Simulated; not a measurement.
System: cubic perovskite KNbO₃ (cubic high-temperature phase). Method: HSE06 (PAW).

Settings: plane-wave cutoff 460 eV, 6×6×6 k mesh, Fermi–Dirac smearing 0.01 eV, no spin polarisation, scalar-relativistic PAW data made under PBE.

Properties against volume:

```tsv
V (Å³/atom)	P (GPa)	direct gap at Γ (eV)	smallest gap on the k mesh (eV)
11.963	12.14	3.693	2.999
12.278	5.90	3.633	2.931
12.592	0.44	3.568	2.863
12.795	-2.70	3.526	2.820
13.222	-8.50	3.433	2.729
```

The fundamental gap (2.86 eV at the equilibrium volume, on the SCF mesh) lies elsewhere than Γ–Γ.

Note: the relaxation could not lower the start's symmetry, so the cell can be a saddle point above a distorted one.

Spin–orbit coupling is not included.

The program is an electronic-structure code.
